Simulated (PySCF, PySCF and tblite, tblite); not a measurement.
**pyrrolidine (C4H9N): conformers and averaged spectra**

Aim: find the conformers of pyrrolidine (C4H9N) (`C1CCNC1`), weigh them, and average their properties.

Computed with tblite 0.8.0 (tight binding) and PySCF 2.14.0 (DFT, with response routines of our own); each step states its level. Atoms count from 0 throughout.

## 1. The molecule as given

14 atoms, charge 0, multiplicity 1; geometry from: MMFF94s geometry.

Bonds of the start (Å): C0–C1 1.54, C0–C4 1.52, C0–H5 1.09, C0–H6 1.09, C1–C2 1.52, C1–H7 1.11, C1–H8 1.08, C2–H10 1.10, C2–H9 1.10, C2–N3 1.45, C4–H12 1.09, C4–H13 1.09, N3–C4 1.46, N3–H11 1.03.

## 2. GFN2-xTB relaxation, conformer 1

The job: settings as JSON, then the geometry in Å.

```
{"job": {"xc": "GFN2-xTB", "basis": "xTB", "kind": "relax"}, "charge": 0, "multiplicity": 1}
C      1.050000     0.432100    -0.220300
C     -0.333600     1.098400    -0.143300
C     -1.300400    -0.058200     0.029700
N     -0.514900    -1.138600     0.587000
C      0.769400    -1.056800    -0.096700
H      1.666800     0.780300     0.605200
H      1.552600     0.682400    -1.160100
H     -0.359400     1.765600     0.739900
H     -0.544700     1.686900    -1.023400
H     -1.715500    -0.360800    -0.942600
H     -2.156800     0.207700     0.668800
H     -0.360200    -0.950200     1.586200
H      0.677700    -1.509800    -1.087100
H      1.568300    -1.579500     0.434600
```

The run is started by

```sh
$ OMP_NUM_THREADS=1 python ens_run.py task.json out
```

One launch serves the whole session.

The program printed:

```text
step      E/eV     max force
  0    -437.27391    0.994
  1    -437.30403    0.338
  2    -437.31198    0.194
  3    -437.32211    0.209
  4    -437.32633    0.249
  5    -437.33082    0.184
  6    -437.33258    0.103
  7    -437.33352    0.081
  8    -437.33394    0.057
  9    -437.33428    0.046
 10    -437.33465    0.046
 11    -437.33505    0.051
 12    -437.33535    0.041
 13    -437.33551    0.028
 14    -437.33551    0.028
 15    -437.33556    0.021
 16    -437.33565    0.012
 17    -437.33566    0.009
 18    -437.33568    0.007
 19    -437.33568    0.007
 20    -437.33569    0.005
 21    -437.33569    0.005
 22    -437.33569    0.004
```

Relaxing gained 0.062 eV and moved the atoms by 0.03 Å on average (rms).

GFN2-xTB relaxation, conformer 2:

The job: settings as JSON, then the geometry in Å.

```
{"job": {"xc": "GFN2-xTB", "basis": "xTB", "kind": "relax"}, "charge": 0, "multiplicity": 1}
C     -0.897300    -0.769200    -0.217200
C      0.547100    -1.060900     0.102400
C      1.214800     0.291000     0.290700
N      0.352700     1.200400    -0.495100
C     -1.011300     0.747300    -0.204500
H     -1.592100    -1.218700     0.509200
H     -1.153100    -1.168000    -1.208300
H      0.653800    -1.671700     1.019700
H      1.018400    -1.618800    -0.715100
H      2.233800     0.303000    -0.069000
H      1.203000     0.585300     1.342400
H      0.481900     2.156000    -0.191800
H     -1.719900     1.116200    -0.954100
H     -1.332400     1.107800     0.768500
```

The program printed:

```text
step      E/eV     max force
  0    -437.20759    1.377
  1    -437.24982    0.242
  2    -437.25342    0.197
  3    -437.26264    0.239
  4    -437.26718    0.216
  5    -437.27134    0.151
  6    -437.27268    0.097
  7    -437.27331    0.061
  8    -437.27365    0.046
  9    -437.27399    0.059
 10    -437.27430    0.064
 11    -437.27455    0.041
 12    -437.27468    0.026
 13    -437.27468    0.026
 14    -437.27472    0.021
 15    -437.27481    0.018
 16    -437.27485    0.021
 17    -437.27490    0.022
 18    -437.27495    0.019
 19    -437.27504    0.027
 20    -437.27514    0.027
 21    -437.27523    0.024
 22    -437.27529    0.026
 23    -437.27534    0.022
 24    -437.27540    0.022
 25    -437.27547    0.025
 26    -437.27552    0.019
 27    -437.27556    0.014
 28    -437.27559    0.011
 29    -437.27561    0.012
 30    -437.27562    0.010
 31    -437.27563    0.006
 32    -437.27563    0.004
 33    -437.27563    0.005
 34    -437.27563    0.004
 35    -437.27564    0.003
```

Relaxing gained 0.068 eV and moved the atoms by 0.04 Å on average (rms).

## 3. DFT optimisation, conformer 1: PBE0-D3(BJ)/def2-SVP

The job: settings as JSON, then the geometry in Å.

```
{"job": {"kind": "geom", "xc": "PBE0", "basis": "def2-SVP", "d3": "d3bj", "grid": 1, "maxiter": 40}, "charge": 0, "multiplicity": 1}
C      1.062828     0.460009    -0.225798
C     -0.321521     1.126665    -0.139255
C     -1.295933    -0.059183     0.038141
N     -0.519628    -1.156370     0.592568
C      0.759252    -1.048797    -0.090587
H      1.705271     0.792546     0.590098
H      1.568110     0.679781    -1.164119
H     -0.377142     1.795707     0.720116
H     -0.557605     1.702936    -1.031564
H     -1.670752    -0.383942    -0.937159
H     -2.146916     0.178398     0.675248
H     -0.380830    -0.997457     1.587589
H      0.638981    -1.495942    -1.081872
H      1.535208    -1.594824     0.444427
```

The program printed:

```text
step   0  E = -212.18377421  max force = 0.010346
step   1  E = -212.18464724  max force = 0.002322
step   2  E = -212.18466277  max force = 0.000191
step   3  E = -212.18466281  max force = 0.000106
optimisation converged
```

Run time: 16 s. Hardware: 1 thread of Arm Neoverse V1, shared host; peak memory 0.48 GiB.

The energy fell by 0.024 eV, and the atoms moved 0.02 Å (root mean square).

## 4. DFT optimisation, conformer 2: PBE0-D3(BJ)/def2-SVP

The job: settings as JSON, then the geometry in Å.

```
{"job": {"kind": "geom", "xc": "PBE0", "basis": "def2-SVP", "d3": "d3bj", "grid": 1, "maxiter": 40}, "charge": 0, "multiplicity": 1}
C     -0.915455    -0.778096    -0.219455
C      0.557974    -1.079753     0.113745
C      1.197570     0.301248     0.303516
N      0.348593     1.169207    -0.490010
C     -1.008030     0.752386    -0.190809
H     -1.600108    -1.229803     0.496287
H     -1.163853    -1.150315    -1.211554
H      0.660533    -1.689751     1.009559
H      1.034309    -1.603898    -0.712642
H      2.224274     0.345826    -0.063320
H      1.197459     0.571609     1.374026
H      0.506244     2.152163    -0.295960
H     -1.694840     1.148741    -0.940397
H     -1.345349     1.089962     0.804848
```

The program printed:

```text
step   0  E = -212.18417164  max force = 0.008614
step   1  E = -212.18497619  max force = 0.001818
step   2  E = -212.18499264  max force = 0.000275
step   3  E = -212.18499373  max force = 0.000109
optimisation converged
```

It took 16 s on 1 thread of Arm Neoverse V1, shared host; peak memory 0.49 GiB.

The energy fell by 0.022 eV, and the atoms moved 0.02 Å (root mean square).

## 5. Shieldings, conformer 1: PBE0/pcSseg-1 in chloroform

The job: settings as JSON, then the geometry in Å.

```
{"job": {"xc": "PBE0", "basis": "pcSseg-1", "solvent": "chloroform", "kind": "nmr", "pop": true}, "charge": 0, "multiplicity": 1}
C      1.076116     0.499542    -0.223340
C     -0.310637     1.173829    -0.143787
C     -1.286742    -0.007024     0.052382
N     -0.515917    -1.105704     0.611540
C      0.767046    -1.005456    -0.064986
H      1.728240     0.849355     0.592126
H      1.602203     0.717684    -1.164957
H     -0.360621     1.864843     0.712137
H     -0.549105     1.764164    -1.041348
H     -1.688648    -0.326329    -0.925468
H     -2.150992     0.234634     0.688521
H     -0.377789    -0.938808     1.607559
H      0.673268    -1.474722    -1.060307
H      1.545750    -1.561973     0.477140
```

The program printed:

```text
coarse grid: 10992 points
cycle   1  E = -212.2444683232  dE =  4.660e-01  |g| = 3.340e-01  |ddm| = 3.165e+00
cycle   2  E = -212.2410223542  dE =  3.446e-03  |g| = 3.715e-01  |ddm| = 6.505e-01
cycle   3  E = -212.2741971068  dE = -3.317e-02  |g| = 4.193e-02  |ddm| = 3.464e-01
cycle   4  E = -212.2745133764  dE = -3.163e-04  |g| = 1.010e-02  |ddm| = 3.339e-02
cycle   5  E = -212.2745265656  dE = -1.319e-05  |g| = 6.670e-03  |ddm| = 1.327e-02
cycle   6  E = -212.2745361494  dE = -9.584e-06  |g| = 3.242e-04  |ddm| = 5.013e-03
final grid: 104176 points
cycle   7  E = -212.3035697064  dE = -2.856e-05  |g| = 7.786e-03  |ddm| = 2.399e-02
cycle   8  E = -212.3035629011  dE =  6.805e-06  |g| = 9.523e-03  |ddm| = 1.452e-02
cycle   9  E = -212.3035853490  dE = -2.245e-05  |g| = 3.123e-04  |ddm| = 7.736e-03
cycle  10  E = -212.3035853672  dE = -1.827e-08  |g| = 1.007e-04  |ddm| = 2.949e-04
cycle  11  E = -212.3035853687  dE = -1.472e-09  |g| = 5.438e-05  |ddm| = 1.007e-04
cycle  12  E = -212.3035853693  dE = -5.866e-10  |g| = 3.707e-06  |ddm| = 4.222e-05
converged SCF energy = -212.3035853693

GIAO shielding tensors (ppm)
atom      isotropic    diamagn.    paramagn.     s11        s22        s33       span
  0 C      157.867     248.284     -90.417    129.711    168.273    175.618     45.908
  1 C      157.870     248.290     -90.421    129.740    168.251    175.618     45.878
  2 C      133.809     245.436    -111.627     94.501    137.617    169.309     74.808
  3 N      206.483     320.632    -114.148    173.147    215.850    230.453     57.305
  4 C      133.823     245.438    -111.615     94.530    137.615    169.324     74.794
  5 H       29.923      30.331      -0.407     24.712     27.903     37.154     12.442
  6 H       29.694      29.881      -0.188     24.965     27.254     36.862     11.898
  7 H       29.924      30.314      -0.390     24.714     27.903     37.156     12.441
  8 H       29.693      29.862      -0.169     24.966     27.251     36.862     11.897
  9 H       28.916      29.518      -0.602     23.003     27.563     36.183     13.180
 10 H       28.255      29.141      -0.887     23.509     26.580     34.676     11.167
 11 H       30.844      32.952      -2.108     22.900     28.440     41.191     18.291
 12 H       28.916      29.538      -0.623     23.003     27.562     36.182     13.179
 13 H       28.256      29.173      -0.917     23.511     26.580     34.676     11.164
```

It took 14 s on 1 thread of Arm Neoverse V1, shared host; peak memory 0.7 GiB.

In short: HOMO -6.63 eV, LUMO 1.37 eV; dipole 1.56 D.

The fields below are evaluated on a grid from the run's orbitals.

Frontier orbitals at PBE0/pcSseg-1, with the share of their density that lies nearest to each atom:

```
orbital  energy (eV)                              lies on
   HOMO        -6.63                     N3 63 %; H11 8 %
   LUMO         1.37  H11 17 %; 4 H atoms about 12 % each
```

ELF in a plane through or near 7 of the atoms.

Ten even steps from '0' (0.00) to '9' (1.00):
```
0000000000000000000000000000
0000000000000000000000000000
0000000000002332000000000000
0000000000146886410000000000
0000000000158998510000000000
0000025520158998410255200000
0000189986357227536899810000
0000499999579338759999940000
0000399997337667218999930000
0000057776566116656777500000
0000000125997337995210000000
0000000024322882134200000000
0000000124323883135210000000
0000000135765665675310000000
0000000124553113554210000000
0000000011211001221100000000
0000000000000000000000000000
0000000000000000000000000000
0000000000000000000000000000
0000000000000000000000000000
```
The map spans 9.3 Å across and 8.3 Å up, centred on the molecule. Atoms in the plane (x, y in Å): C0 (0.8, -0.9), C1 (-0.8, -0.9), C2 (-1.1, 0.6), N3 (0.0, 1.4), C4 (1.1, 0.6), H10 (-2.1, 0.9), H13 (2.1, 0.9).

log10 of the density (e/Å³) in the same plane.

Values, 10 rows by 14 columns:
```
-4.0 -4.0 -4.0 -4.0 -4.0 -4.0 -4.0 -4.0 -4.0 -4.0 -4.0 -4.0 -4.0 -4.0
-4.0 -4.0 -4.0 -4.0 -3.5 -2.7 -2.2 -2.0 -2.4 -3.2 -3.7 -4.0 -4.0 -4.0
-4.0 -4.0 -3.3 -2.5 -2.1 -1.5 -0.8 -0.5 -1.1 -1.9 -2.2 -2.8 -3.7 -4.0
-4.0 -3.4 -2.3 -1.2 -0.6 -0.5  0.2  1.2 -0.2 -0.6 -0.7 -1.6 -2.8 -4.0
-4.0 -3.2 -2.0 -0.7  0.2  0.8  0.2  0.0  0.3  0.3  0.0 -1.2 -2.6 -4.0
-4.0 -3.6 -2.6 -1.6 -0.7  0.1  0.1 -0.3  0.2 -0.3 -1.1 -2.0 -3.1 -4.0
-4.0 -4.0 -3.1 -2.0 -0.8  0.2  0.9  0.1  0.7 -0.3 -1.3 -2.4 -3.6 -4.0
-4.0 -4.0 -3.4 -2.3 -1.3 -0.6 -0.7 -0.9 -0.6 -0.9 -1.7 -2.7 -4.0 -4.0
-4.0 -4.0 -4.0 -3.1 -2.4 -2.1 -2.1 -2.2 -2.0 -2.2 -2.6 -3.5 -4.0 -4.0
-4.0 -4.0 -4.0 -4.0 -3.8 -3.5 -3.5 -3.6 -3.5 -3.6 -4.0 -4.0 -4.0 -4.0
```
The map spans 9.3 Å across and 8.3 Å up, centred on the molecule. Atoms in the plane (x, y in Å): C0 (0.8, -0.9), C1 (-0.8, -0.9), C2 (-1.1, 0.6), N3 (0.0, 1.4), C4 (1.1, 0.6), H10 (-2.1, 0.9), H13 (2.1, 0.9).

On the surface of density 0.002 e/bohr³ the electrostatic potential runs from -1.99 V near N3 to 1.32 V near H11.

## 6. Single-point energy, conformer 1: PBE0/def2-TZVP in chloroform

The job, as its differences from that of step 5:

```diff
@@ -1,2 +1,2 @@
-{"job": {"xc": "PBE0", "basis": "pcSseg-1", "solvent": "chloroform", "kind": "nmr", "pop": true}, "charge": 0, "multiplicity": 1}
+{"job": {"xc": "PBE0", "basis": "def2-TZVP", "solvent": "chloroform", "kind": "sp"}, "charge": 0, "multiplicity": 1}
 C      1.076116     0.499542    -0.223340
```

The program printed:

```text
coarse grid: 10992 points
cycle   1  E = -212.3873288211  dE =  4.543e-01  |g| = 3.551e-01  |ddm| = 2.549e+00
cycle   2  E = -212.3782165705  dE =  9.112e-03  |g| = 4.201e-01  |ddm| = 8.608e-01
cycle   3  E = -212.4205756600  dE = -4.236e-02  |g| = 4.525e-02  |ddm| = 5.176e-01
cycle   4  E = -212.4209389223  dE = -3.633e-04  |g| = 1.540e-02  |ddm| = 4.379e-02
cycle   5  E = -212.4209778097  dE = -3.889e-05  |g| = 7.709e-03  |ddm| = 1.753e-02
cycle   6  E = -212.4209905477  dE = -1.274e-05  |g| = 5.090e-04  |ddm| = 5.651e-03
cycle   7  E = -212.4209905986  dE = -5.087e-08  |g| = 2.515e-04  |ddm| = 5.859e-04
final grid: 104176 points
cycle   8  E = -212.4081452462  dE = -6.589e-05  |g| = 7.684e-03  |ddm| = 7.708e-02
cycle   9  E = -212.4081379132  dE =  7.333e-06  |g| = 9.438e-03  |ddm| = 1.647e-02
cycle  10  E = -212.4081598302  dE = -2.192e-05  |g| = 4.723e-04  |ddm| = 8.707e-03
cycle  11  E = -212.4081598717  dE = -4.156e-08  |g| = 1.833e-04  |ddm| = 5.856e-04
cycle  12  E = -212.4081598772  dE = -5.435e-09  |g| = 8.285e-05  |ddm| = 1.923e-04
cycle  13  E = -212.4081598786  dE = -1.384e-09  |g| = 4.578e-06  |ddm| = 7.989e-05
cycle  14  E = -212.4081598786  dE = -3.581e-12  |g| = 2.164e-06  |ddm| = 8.009e-06
converged SCF energy = -212.4081598786
```

It took 10 s on 1 thread of Arm Neoverse V1, shared host; peak memory 0.77 GiB.

In short: HOMO -6.64 eV, LUMO 1.16 eV; dipole 1.57 D.

## 7. Shieldings, conformer 2: PBE0/pcSseg-1 in chloroform

The job: settings as JSON, then the geometry in Å.

```
{"job": {"xc": "PBE0", "basis": "pcSseg-1", "solvent": "chloroform", "kind": "nmr", "pop": false}, "charge": 0, "multiplicity": 1}
C     -0.915603    -0.646320    -0.188642
C      0.563545    -0.943376     0.146097
C      1.196100     0.442337     0.325237
N      0.346643     1.289053    -0.486419
C     -1.007205     0.884366    -0.169175
H     -1.616070    -1.105151     0.524106
H     -1.168377    -1.031183    -1.187147
H      0.682067    -1.563844     1.046191
H      1.045525    -1.479199    -0.684330
H      2.244528     0.484122    -0.010152
H      1.183054     0.719425     1.403935
H      0.512247     2.280507    -0.337401
H     -1.728263     1.282454    -0.900621
H     -1.337640     1.223612     0.838967
```

The program printed:

```text
coarse grid: 10992 points
cycle   1  E = -212.2422623469  dE =  4.927e-01  |g| = 3.426e-01  |ddm| = 3.186e+00
cycle   2  E = -212.2336142829  dE =  8.648e-03  |g| = 4.084e-01  |ddm| = 6.783e-01
cycle   3  E = -212.2733980980  dE = -3.978e-02  |g| = 3.847e-02  |ddm| = 3.684e-01
cycle   4  E = -212.2736484709  dE = -2.504e-04  |g| = 1.246e-02  |ddm| = 3.210e-02
cycle   5  E = -212.2736743240  dE = -2.585e-05  |g| = 6.186e-03  |ddm| = 1.302e-02
cycle   6  E = -212.2736824069  dE = -8.083e-06  |g| = 3.485e-04  |ddm| = 4.529e-03
final grid: 104176 points
cycle   7  E = -212.3028151977  dE = -2.598e-05  |g| = 7.825e-03  |ddm| = 2.525e-02
cycle   8  E = -212.3028071409  dE =  8.057e-06  |g| = 9.838e-03  |ddm| = 1.486e-02
cycle   9  E = -212.3028309370  dE = -2.380e-05  |g| = 4.241e-04  |ddm| = 8.067e-03
cycle  10  E = -212.3028309667  dE = -2.970e-08  |g| = 1.916e-04  |ddm| = 3.905e-04
cycle  11  E = -212.3028309737  dE = -7.016e-09  |g| = 3.574e-05  |ddm| = 1.408e-04
cycle  12  E = -212.3028309739  dE = -2.607e-10  |g| = 4.447e-06  |ddm| = 3.611e-05
converged SCF energy = -212.3028309739

GIAO shielding tensors (ppm)
atom      isotropic    diamagn.    paramagn.     s11        s22        s33       span
  0 C      159.946     246.705     -86.760    135.258    170.005    174.574     39.316
  1 C      159.981     246.717     -86.737    135.246    170.107    174.589     39.343
  2 C      135.597     245.460    -109.863    112.377    125.066    169.349     56.971
  3 N      210.608     319.648    -109.040    158.533    199.896    273.396    114.863
  4 C      135.565     245.478    -109.914    112.375    125.039    169.280     56.905
  5 H       29.794      29.472       0.322     25.304     27.337     36.742     11.438
  6 H       29.647      29.577       0.070     24.371     27.473     37.097     12.726
  7 H       29.795      29.508       0.288     25.302     27.341     36.743     11.440
  8 H       29.645      29.606       0.039     24.373     27.470     37.093     12.721
  9 H       28.214      28.816      -0.602     23.997     25.807     34.837     10.839
 10 H       28.850      29.684      -0.834     23.391     27.348     35.811     12.420
 11 H       30.681      31.317      -0.635     21.592     28.304     42.148     20.556
 12 H       28.214      28.766      -0.552     23.999     25.804     34.839     10.840
 13 H       28.853      29.653      -0.800     23.401     27.346     35.812     12.411
```

Run time: 8.7 s. Hardware: 1 thread of Arm Neoverse V1, shared host; peak memory 0.7 GiB.

In short: HOMO -6.35 eV, LUMO 1.46 eV; dipole 1.13 D.

## 8. Single-point energy, conformer 2: PBE0/def2-TZVP in chloroform

The job, as its differences from that of step 7:

```diff
@@ -1,2 +1,2 @@
-{"job": {"xc": "PBE0", "basis": "pcSseg-1", "solvent": "chloroform", "kind": "nmr", "pop": false}, "charge": 0, "multiplicity": 1}
+{"job": {"xc": "PBE0", "basis": "def2-TZVP", "solvent": "chloroform", "kind": "sp"}, "charge": 0, "multiplicity": 1}
 C     -0.915603    -0.646320    -0.188642
```

The program printed:

```text
coarse grid: 10992 points
cycle   1  E = -212.3852652625  dE =  4.808e-01  |g| = 3.644e-01  |ddm| = 2.547e+00
cycle   2  E = -212.3698106817  dE =  1.545e-02  |g| = 4.587e-01  |ddm| = 8.008e-01
cycle   3  E = -212.4199942185  dE = -5.018e-02  |g| = 4.223e-02  |ddm| = 4.755e-01
cycle   4  E = -212.4202823534  dE = -2.881e-04  |g| = 1.829e-02  |ddm| = 4.168e-02
cycle   5  E = -212.4203442342  dE = -6.188e-05  |g| = 6.850e-03  |ddm| = 1.646e-02
cycle   6  E = -212.4203540799  dE = -9.846e-06  |g| = 5.140e-04  |ddm| = 4.738e-03
final grid: 104176 points
cycle   7  E = -212.4076353583  dE = -5.987e-05  |g| = 7.980e-03  |ddm| = 7.279e-02
cycle   8  E = -212.4076264169  dE =  8.941e-06  |g| = 1.002e-02  |ddm| = 1.528e-02
cycle   9  E = -212.4076509451  dE = -2.453e-05  |g| = 6.317e-04  |ddm| = 8.540e-03
cycle  10  E = -212.4076510131  dE = -6.806e-08  |g| = 2.696e-04  |ddm| = 6.530e-04
cycle  11  E = -212.4076510266  dE = -1.353e-08  |g| = 6.668e-05  |ddm| = 2.261e-04
cycle  12  E = -212.4076510276  dE = -9.115e-10  |g| = 5.192e-06  |ddm| = 6.654e-05
converged SCF energy = -212.4076510276
```

Run time: 8.9 s. Hardware: 1 thread of Arm Neoverse V1, shared host; peak memory 0.77 GiB.

In short: HOMO -6.39 eV, LUMO 1.24 eV; dipole 1.11 D.

(Continued in part 2 of 2.)
